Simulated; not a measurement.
# Rock-salt TiN

Method: RPBE (plane waves, PAW).

Run with plane-wave cutoff 520 eV, 16×16×16 k mesh, Fermi–Dirac smearing 0.1 eV, perturbation theory, no spin polarisation, scalar-relativistic PAW data made under PBE.

Cell (relaxed at this level):

```xyz
2
Lattice="0.0000 2.1371 2.1371 2.1371 0.0000 2.1371 2.1371 2.1371 0.0000" Properties=species:S:1:pos:R:3 pbc="T T T"
Ti     0.0000     0.0000     0.0000
N      2.1371     2.1371     2.1371
```

| Item | Value |
|---|---|
| TO(Γ) frequency | 486 cm⁻¹ |

Cost on a shared machine: roughly 14 core-minutes.
